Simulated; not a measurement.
A calculation on 1T (CdI2-type) TaSe₂ (undistorted form, which takes a superstructure on cooling) returned lattice constant a 3.453 Å, lattice parameter c 6.237 Å, formation enthalpy -0.809 eV/atom.

### Question
Which level of theory produced these numbers?
(A) PBE0
(B) revPBE
(C) RPBE
(D) PBE-D4

### Answer
D, PBE-D4

The others give: PBE0 3.479 Å, 6.824 Å, -0.893 eV/atom; RPBE 3.536 Å, 8.408 Å, -0.751 eV/atom; revPBE 3.528 Å, 9.062 Å, -0.764 eV/atom.

Unless a cell is named, each level is at its own relaxed cell (PBE-D4 21.46, PBE0 23.84, revPBE 32.55, RPBE 30.35 Å³/atom).

Caveats: an element that serves as reference has a cell well above its measured volume (PBE0, RPBE, revPBE); the cell comes from a level without a dispersion term, which matters for the spacing of layers, chains or molecules (PBE0, RPBE, revPBE); the relaxation could not lower the start's symmetry, so the cell can be a saddle point above a distorted one (PBE0, RPBE, revPBE, PBE-D4). The program's density-functional and Hartree–Fock values are scalar-relativistic unless marked +SOC, with PAW data made under PBE.
